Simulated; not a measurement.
**HC–B–N, quartet: the ladder up to UCCSDT(Q)**

Geometry: that of the HC–B–N, doublet, kept fixed.

```xyz
4

C     0.0000    0.0000    0.7644
B     0.0000    0.0000   -0.6434
N     0.0000    0.0000   -1.9571
H     0.0000    0.0000    1.8361
```

Basis cc-pVDZ. Only valence electrons are correlated (noble-gas cores frozen), which leaves 13 electrons in 44 orbitals. Prefix R: restricted or restricted open-shell reference; prefix U: unrestricted.

Full CI isn't at hand for all of this; UCCSDT(Q) serves as the reference, and is uncertain by about the last step of the cluster series. The frozen core follows each run's orbitals, which can shift R against U totals by a few meV.

Unrestricted rows (U) aren't spin-pure: their determinants' ⟨S²⟩ exceeds S(S+1) by up to 0.19, so they mix in states of higher spin.

- UHF ⟨S²⟩: 3.938
- T1 diagnostic (RCCSD): 0.0500
- largest doubles amplitude (RCCSD): 0.106
- T1 diagnostic (UCCSD): 0.0328

**Question.** From what is known of these methods and the diagnostics, rank them by the size of their error in total energy against UCCSDT(Q) in cc-pVDZ, smallest first (an estimate: the text doesn't fix the numbers).
A. UCCSD(T)
B. RCCSDT
C. RCCSDT(Q)
D. RMP2
E. UCCSD

**Answer.** C (0.3 kJ/mol), B (2.7 kJ/mol), A (6.8 kJ/mol), E (32.1 kJ/mol), D (135.7 kJ/mol).

All errors are against UCCSDT(Q) in cc-pVDZ. T1 is large (0.050) while the doubles stay small, which points to orbital relaxation. Within each family the higher level lies nearer, as is usual though not guaranteed.

Run times: 102 of the runs behind this (inputs of 4 atoms) took 0.6 s to 6.8 min of wall time each (median 12 s), on one thread of Arm Neoverse V1. Among them: CCSD(T)/cc-pVDZ (12 runs), 3.9 to 47 s each; CCSDT(Q)/cc-pVDZ (11 runs), 49 s to 6.8 min each. The times give a sense of scale, and aren't a controlled comparison. The hosts were shared, so the times are rough. The program was a development build.
